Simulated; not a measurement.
1T (CdI2-type) PbI2 was calculated with r²SCAN (PAW).

Run with plane-wave cutoff 600 eV, 12×12×6 k mesh (along the axes of the cell as run), finite displacements, scalar-relativistic PAW data made under PBE.

Computed at the level's own relaxed cell.

### Question
What does this level give for the electronic dielectric constant ε∞ (mean over three axes) and static dielectric constant (mean over three axes)?

### Answer

- electronic dielectric constant ε∞ (mean over three axes) = 5.19
- static dielectric constant (mean over three axes) = 17.5

Note: the cell comes from a level without a dispersion term, which matters for the spacing of layers, chains or molecules; the cell has widely spaced layers and the level no dispersion term, so their spacing and the moduli can rest on weak binding.

Spin–orbit coupling is not included; it can shift volumes and moduli of such heavy elements.
